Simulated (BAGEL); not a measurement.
**One shape, several levels: MgH2 (SMILES [H][Mg][H])**

Aim: a comparison of 6 runs (HF/STO-3G, HF/def2-SVP, B3LYP/6-31G*, PBE0/def2-SVP, RI-MP2/def2-SVP) of MgH2. 

The results are computed with BAGEL 1.2.2.

6 further runs of the same task are left out: 6 set aside as unsound or not needed.

**1. The system as given**

MgH2 has 3 atoms, charge 0, and is taken as a singlet. SMILES: `[H][Mg][H]`. The shape comes from GFN2-xTB, which is rough for such elements, and wasn't checked as a minimum.

Bond lengths: Mg1–H2 1.630 Å, Mg1–H3 1.633 Å. Angles: H2–Mg1–H3 179.9°.

**2. The energy at HF/STO-3G (run 1)**

File input.json:

```json
{ "bagel": [

{
  "title": "molecule",
  "basis": "sto-3g",
  "df_basis": "qzvpp-jkfit",
  "angstrom": "true",
  "geometry": [
    { "atom": "Mg", "xyz": [    0.000850,    0.000480,    0.000960 ] },
    { "atom": "H", "xyz": [   -0.017730,   -0.021700,    1.630720 ] },
    { "atom": "H", "xyz": [    0.016880,    0.021220,   -1.631680 ] }
  ]
},
{ "title": "hf", "df": "false" },
{ "title": "print", "file": "orbitals.molden", "orbitals": "true" }

]}
```

Run with:

```console
$ BAGEL_NUM_THREADS=1 BAGEL input.json > input.out
```

What it wrote:

```text
* using 1 threads per process

  ===============================================================
  ===============================================================

  *** Geometry ***

  { "atom" : "Mg", "xyz" : [      0.001606,      0.000907,      0.001814 ] },
  { "atom" : "H", "xyz" : [     -0.033505,     -0.041007,      3.081614 ] },
  { "atom" : "H", "xyz" : [      0.031899,      0.040100,     -3.083428 ] },

  Number of auxiliary basis functions:      148

  Since a DF basis is specified, we compute 2- and 3-index integrals:
    o Being stored without compression. Storage requirement is 0.000 GB

  Number of basis functions:       11
  Number of electrons      :       14

    * METHOD: MOLECULE                             0.02

  *** RHF ***

  === Nuclear Repulsion ===
     7.9469070753

      * DIIS with orbital gradients will be used.

  === RHF iteration (sto-3g) ===
      0       -198.18838069          0.02088918           0.00
      1       -198.21177994          0.00447901           0.00
      2       -198.21317487          0.00090243           0.00
      3       -198.21323157          0.00003788           0.00
      4       -198.21323163          0.00000167           0.00
      5       -198.21323163          0.00000036           0.00
      6       -198.21323163          0.00000001           0.00
    * SCF iteration converged.

    * Permanent dipole moment:
           (   -0.002620,    -0.001482,    -0.002681) a.u.

    * METHOD: HF                                   0.04

    * METHOD: PRINT                                0.00

  ===============================================================
```

Run time: 0.18 s. Hardware: 1 thread of Arm Neoverse V1, shared host.

**3. A single-point energy at HF/def2-SVP (run 2)**

File calc.json:

```json
{ "bagel" : [

{
  "title" : "molecule",
  "basis" : "svp",
  "df_basis" : "qzvpp-jkfit",
  "angstrom" : false,
  "geometry" : [
    { "atom" : "Mg", "xyz" : [  0.00160627,  0.00090707,  0.00181414 ] },
    { "atom" : "H", "xyz" : [ -0.03350484, -0.04100706,  3.08161419 ] },
    { "atom" : "H", "xyz" : [  0.03189858,  0.04009999, -3.08342832 ] }
  ]
},
{
  "title" : "hf",
  "df" : false
},
{
  "title" : "print",
  "file" : "orbitals.molden",
  "orbitals" : true
}

]}
```

Run with:

```console
$ BAGEL_NUM_THREADS=1 BAGEL calc.json > calc.out
```

What it wrote:

```text
* using 1 threads per process

  ===============================================================
  ===============================================================

  *** Geometry ***

  { "atom" : "Mg", "xyz" : [      0.001606,      0.000907,      0.001814 ] },
  { "atom" : "H", "xyz" : [     -0.033505,     -0.041007,      3.081614 ] },
  { "atom" : "H", "xyz" : [      0.031899,      0.040100,     -3.083428 ] },

  Number of auxiliary basis functions:      148

  Since a DF basis is specified, we compute 2- and 3-index integrals:
    o Being stored without compression. Storage requirement is 0.001 GB

  Number of basis functions:       28
  Number of electrons      :       14

    * METHOD: MOLECULE                             0.02

  *** RHF ***

  === Nuclear Repulsion ===
     7.9469070774

      * DIIS with orbital gradients will be used.

  === RHF iteration (svp) ===
      0       -200.63295702          0.01211458           0.01
      1       -200.65419954          0.00339671           0.01
      2       -200.65611761          0.00025876           0.01
      3       -200.65612974          0.00002260           0.01
      4       -200.65612990          0.00000149           0.01
      5       -200.65612991          0.00000017           0.01
      6       -200.65612991          0.00000003           0.01
      7       -200.65612991          0.00000001           0.01
    * SCF iteration converged.

    * Permanent dipole moment:
           (   -0.002595,    -0.001469,    -0.002420) a.u.

    * METHOD: HF                                   0.11

    * METHOD: PRINT                                0.00

  ===============================================================
```

Wall time 0.28 s (1 thread of Arm Neoverse V1, shared host).

Runs 3 to 5 aren't shown in full; the table further down has their settings and results.

**4. Energy and gradient at RI-MP2/def2-SVP (density fitting with qzvpp-jkfit) (run 6)**

File input.json:

```json
{ "bagel" : [

{
  "title" : "molecule",
  "basis" : "svp",
  "df_basis" : "qzvpp-jkfit",
  "geometry" : [
    { "atom" : "Mg", "xyz" : [     0.00160627,     0.00090707,     0.00181414 ] },
    { "atom" : "H", "xyz" : [    -0.03350484,    -0.04100706,     3.08161419 ] },
    { "atom" : "H", "xyz" : [     0.03189858,     0.04009999,    -3.08342832 ] }
  ]
},

{
  "title" : "force",
  "method" : [
    {
      "title" : "mp2",
      "ncore" : 1
    }
  ]
}

]}
```

Run with:

```console
$ BAGEL_NUM_THREADS=1 BAGEL input.json > input.out
```

What it wrote:

```text
* using 1 threads per process

  ===============================================================
  ===============================================================

  *** Geometry ***

  { "atom" : "Mg", "xyz" : [      0.001606,      0.000907,      0.001814 ] },
  { "atom" : "H", "xyz" : [     -0.033505,     -0.041007,      3.081614 ] },
  { "atom" : "H", "xyz" : [      0.031899,      0.040100,     -3.083428 ] },

  Number of auxiliary basis functions:      148

[... 23 lines left out ...]
    * SCF iteration converged.
[... 1 line left out ...]
    * Permanent dipole moment:
[... 6 lines left out ...]
      MP2 correlation energy:   -0.0521112196
[... 1 line left out ...]
    * Permanent dipole moment: MP2 unrelaxed
[... 11 lines left out ...]
    * Permanent dipole moment: MP2 relaxed
           (   -0.002495,    -0.001413,    -0.002279) a.u.

  * Nuclear energy gradient

    o Atom   0
        x          0.0000166759
        y          0.0000047789
        z          0.0006739132
    o Atom   1
        x          0.0001516167
        y          0.0001958001
        z         -0.0153904344
    o Atom   2
        x         -0.0001682926
        y         -0.0002005790
        z          0.0147165212

    * METHOD: FORCE                                0.11

  ===============================================================
```

It took 0.26 s on 1 thread of Arm Neoverse V1, shared host.

**5. All runs side by side**

| run | level | integral approximation | task | energy (Eh) | dipole moment (D) | wall time |
| --- | --- | --- | --- | --- | --- | --- |
| 1 | HF/STO-3G | none | energy | -198.213232 | 0.01 | 0.18 s |
| 2 | HF/def2-SVP | none | energy | -200.656130 | 0.01 | 0.28 s |
| 3 | B3LYP/6-31G* (density fitting with qzvpp-jkfit, spherical functions) | qzvpp-jkfit | gradient | -201.243419 | 0.01 | 0.82 s |
| 4 | B3LYP/6-31G* (density fitting with qzvpp-jkfit, Cartesian functions) | qzvpp-jkfit | energy | -201.244763 | 0.01 | 0.48 s |
| 5 | PBE0/def2-SVP (density fitting with qzvpp-jkfit) | qzvpp-jkfit | gradient | -201.048968 | 0.01 | 0.83 s |
| 6 | RI-MP2/def2-SVP (density fitting with qzvpp-jkfit) | qzvpp-jkfit | gradient | -200.708275 | 0.01 | 0.26 s |

**6. Outcome**

| quantity | value |
| --- | --- |
| run 6: total energy | -200.70827 Eh |
| run 6: dipole moment (of the density that the program reports) | 0.01 D |
| run 6: correlation energy (1 core orbital frozen) | -52.1 mEh |
| run 6: largest force on an atom | 0.792 eV/Å |

Over runs 1, 2, 4 the HOMO–LUMO gap runs from 6.33 eV (B3LYP/6-31G*) to 19.34 eV (HF/STO-3G). The two ends differ in method and basis. Totals of different functionals can't be ranked against each other. In run 1 the basis is minimal, so the values are rough. All runs together took 2.9 s, the longest 0.83 s.
